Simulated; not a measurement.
Molecule: C₃H₇O, charge 0, multiplicity 2. SMILES: C[C](C)O

Atoms: O1, C2, H3, C4, C5, H6, H7, H8, H9, H10, H11. Bonds: O1-C2, O1-H3, C2-C4, C2-C5, C4-H6, C4-H8, C4-H10, C5-H7, C5-H9, C5-H11.

Bond lengths (Å) and angles (degrees) optimised at HF/6-31G* with the program; PBE/6-31G* with the program; B3LYP/LANL2DZ with the program, each started from the B3LYP-D3(BJ)/def2-TZVP structure of the last column. A row stands for all coordinates that are equal there; 11 of 24 kinds are shown. 6-31G* holds six Cartesian d functions. No wavenumbers were computed at PBE/6-31G*, B3LYP/LANL2DZ, so these may be saddle points.

| coordinate | HF/6-31G* | PBE/6-31G* | B3LYP/LANL2DZ | B3LYP-D3(BJ)/def2-TZVP |
|---|---|---|---|---|
| O1-C2 | 1.373 | 1.391 | 1.423 | 1.381 |
| O1-H3 | 0.947 | 0.979 | 0.980 | 0.964 |
| C2-C4 | 1.497 | 1.492 | 1.502 | 1.485 |
| C2-C5 | 1.502 | 1.496 | 1.510 | 1.489 |
| C4-H6 | 1.091 | 1.115 | 1.106 | 1.102 |
| C4-H8 | 1.084 | 1.104 | 1.097 | 1.091 |
| C5-H7 | 1.091 | 1.116 | 1.107 | 1.103 |
| C5-H9 | 1.088 | 1.109 | 1.101 | 1.095 |
| O1-C2-C4 | 111.5 | 112.1 | 111.4 | 112.2 |
| O1-C2-C5 | 116.1 | 117.3 | 116.8 | 116.8 |
| C4-C2-C5 | 120.0 | 121.7 | 122.3 | 121.3 |

Mean signed difference of all 10 bond lengths from B3LYP-D3(BJ)/def2-TZVP: HF/6-31G* -0.005 Å, PBE/6-31G* 0.012 Å, B3LYP/LANL2DZ 0.013 Å.
